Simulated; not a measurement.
**One shape, several levels: BHClO (SMILES O[B]Cl)**

Wanted: a comparison of 6 runs (U-r2SCAN/STO-3G, UB2PLYP/STO-3G, UB3LYP/STO-3G, UCAM-B3LYP/STO-3G, UPBE/STO-3G, UPBE0/STO-3G) of BHClO. 

Program for the calculation: unnamed code.

62 further runs of the same task are left out: 62 set aside as unsound or not needed.

## Step 1: The structure to begin with

BHClO: 4 atoms, total charge 0, spin state doublet. As SMILES, `O[B]Cl`. The H4–O1 distance was set to 1.923 Å, away from the relaxed value. At this shape a bond of the SMILES string is far longer than usual.

Bond lengths: O1–B2 1.334 Å, B2–Cl3 1.740 Å. Angles: O1–B2–Cl3 122.2°.

## Step 2: The energy at U-r2SCAN/STO-3G (run 1)

Input file in.yaml:

```yaml
crystal:
  periodic: [false, false, false]
  atoms:
    - {symbol: O, position_ang: [0.594200, -0.624000, -0.082100]}
    - {symbol: B, position_ang: [-0.381300, -0.749500, 0.819800]}
    - {symbol: Cl, position_ang: [-0.508600, -2.138300, 1.860100]}
    - {symbol: H, position_ang: [0.497000, 1.006200, -1.096500]}
basis:
  gaussian:
    orbitals: STO-3G
magnetization:
  spin_polarized: true
  initial_magnetization: 1
hamiltonian:
  xc: r2scan
accuracy: high
```

The run is started by

```bash
dft run in.yaml --threads 1 --pin off --max-ram 2610MiB --events-out events.jsonl --progress --plain --runs-dir runs
```

What it wrote:

```text
Warning: RAYON_NUM_THREADS=1 ignored (pool sized by the plan → 1); use --threads N
Functional definition: r2SCAN
  name "r2SCAN"
  parameter k0 = 0.174
  parameter k1 = 0.065
  parameter a1 = 4.9479
  exchange = r2scan_x(k0 = k0, k1 = k1, a1 = a1)
  correlation = r2scan_c
345 factors; integrals over basis functions are off by at most 2.9e-8 eV
mean field evaluation 1: about -15081.1649 eV, gradient 2.0e1 eV
mean field evaluation 2: about -15042.1017 eV, gradient 8.0e1 eV
mean field evaluation 4: about -15084.5376 eV, gradient 3.7e0 eV
mean field evaluation 8: about -15084.7043 eV, gradient 7.6e-1 eV
mean field evaluation 16: about -15084.6593 eV, gradient 1.0e-3 eV
mean field evaluation 32: about -15084.5569 eV, gradient 1.0e0 eV
mean field -15084.65925449 eV, -554.3510028531 hartree, gradient 1.0e-8 eV, S^2 0.882056; 2 other end points of the search recorded, 0 dependent functions left out
reference -15084.65925524 eV, -554.3510028807 hartree; 16, 15 occupied and 4, 5 virtual orbitals, 345 factors
Total energy: -15084.65925524 eV, -554.3510028807 hartree
```

It took 5.4 s on 1 thread of Arm Neoverse V1, shared host; peak memory 0.21 GiB.

## Step 3: The energy at UB2PLYP/STO-3G (run 2)

Input file run.yaml:

```yaml
crystal:
  periodic: [false, false, false]
  atoms:
    - {symbol: O, position_ang: [0.594200, -0.624000, -0.082100]}
    - {symbol: B, position_ang: [-0.381300, -0.749500, 0.819800]}
    - {symbol: Cl, position_ang: [-0.508600, -2.138300, 1.860100]}
    - {symbol: H, position_ang: [0.497000, 1.006200, -1.096500]}
basis:
  gaussian: {orbitals: STO-3G}
correlation: {frozen_orbitals: {B: 1, Cl: 5, H: 0, O: 1}}
accuracy: high
magnetization: {spin_polarized: true, initial_magnetization: 1}
hamiltonian: {xc: {name: B2PLYP}}
```

The run is started by

```bash
dft run run.yaml --threads 1 --pin off --max-ram 2610MiB --events-out events.jsonl --progress --plain --runs-dir runs
```

What it wrote (excerpt; [...] marks lines left out):

```text
Warning: RAYON_NUM_THREADS=1 ignored (pool sized by the plan → 1); use --threads N
Functional definition: B2PLYP
  name "B2PLYP"
[...]
345 factors; integrals over basis functions are off by at most 2.9e-8 eV
[...]
mean field -15076.37947640 eV, -554.0467266208 hartree, gradient 2.4e-8 eV, S^2 1.169206; 3 other end points of the search recorded, 0 dependent functions left out
7 core orbitals not correlated: weight in the atoms' cores, before any rotation towards them, 1.000 or more for the frozen orbitals, at most 0.000 for the correlated occupied ones
reference -15076.37949325 eV, -554.0467272398 hartree; 9, 8 occupied and 4, 5 virtual orbitals, 345 factors
second order -4.18968216 eV of doubles, -0.00000000 eV of singles
Total energy: -15077.51070743 eV, -554.0882985942 hartree
```

Wall time 4.8 s (1 thread of Arm Neoverse V1, shared host); peak memory 0.13 GiB.

Runs 3 to 5 aren't shown in full; the table further down has their settings and results.

## Step 4: The energy at UPBE0/STO-3G (run 6)

Input file input.yaml:

```yaml
crystal:
  periodic: [false, false, false]
  atoms:
    - {symbol: O, position_ang: [0.594200, -0.624000, -0.082100]}
    - {symbol: B, position_ang: [-0.381300, -0.749500, 0.819800]}
    - {symbol: Cl, position_ang: [-0.508600, -2.138300, 1.860100]}
    - {symbol: H, position_ang: [0.497000, 1.006200, -1.096500]}
basis:
  gaussian: {orbitals: STO-3G}
magnetization: {spin_polarized: true, initial_magnetization: 1}
hamiltonian: {xc: {name: PBE0}}
accuracy: high
```

The run is started by

```bash
dft run input.yaml --threads 1 --pin off --max-ram 2610MiB --events-out events.jsonl --progress --plain --runs-dir runs
```

What it wrote:

```text
Warning: RAYON_NUM_THREADS=1 ignored (pool sized by the plan → 1); use --threads N
Functional definition: PBE0
  name "PBE0"
  parameter a = 0.25
  parameter kappa = 0.804
  parameter beta = 0.06672455060314922
  exchange = (1 - a)*pbe_x(kappa = kappa, mu = beta*pi^2/3) + a*exact_x
  correlation = pbe_c(beta = beta)
345 factors; integrals over basis functions are off by at most 2.9e-8 eV
mean field evaluation 1: about -15074.9033 eV, gradient 2.2e1 eV
mean field evaluation 2: about -15040.7398 eV, gradient 8.2e1 eV
mean field evaluation 4: about -15079.1419 eV, gradient 2.4e0 eV
mean field evaluation 8: about -15079.2416 eV, gradient 1.0e0 eV
mean field evaluation 16: about -15079.2325 eV, gradient 2.3e-3 eV
mean field evaluation 32: about -15079.1128 eV, gradient 5.3e-1 eV
mean field -15079.23245260 eV, -554.1515715622 hartree, gradient 2.7e-8 eV, S^2 0.892078; 2 other end points of the search recorded, 0 dependent functions left out
reference -15079.23245397 eV, -554.1515716125 hartree; 16, 15 occupied and 4, 5 virtual orbitals, 345 factors
Total energy: -15079.23245397 eV, -554.1515716125 hartree
```

Run time: 1.9 s. Hardware: 1 thread of Arm Neoverse V1, shared host; peak memory 0.12 GiB.

## Step 5: Overview of the runs

```csv
run,level,frozen core orbitals,energy (Eh),⟨S²⟩,wall time
1,U-r2SCAN/STO-3G,–,-554.351003,0.882,5.4 s
2,UB2PLYP/STO-3G,7,-554.088299,1.169,4.8 s
3,UB3LYP/STO-3G,–,-554.384053,0.837,2 s
4,UCAM-B3LYP/STO-3G,–,-554.316387,0.880,2.5 s
5,UPBE/STO-3G,–,-554.082916,0.789,1.8 s
6,UPBE0/STO-3G,–,-554.151572,0.892,1.9 s
```

## Step 6: What came out

| quantity | value |
| --- | --- |
| run 6: total energy | -554.15157 Eh |
| run 6: ⟨S²⟩ | 0.892 |

**Reading.** Totals of different functionals can't be ranked against each other. In runs 1, 2, 3, 4, 5, 6 the basis is minimal, so the values are rough. Spin contamination of the reference: run 2 ⟨S²⟩ = 1.17, run 6 ⟨S²⟩ = 0.89, run 1 ⟨S²⟩ = 0.88, run 4 ⟨S²⟩ = 0.88. All runs together took 18 s, the longest 5.4 s.
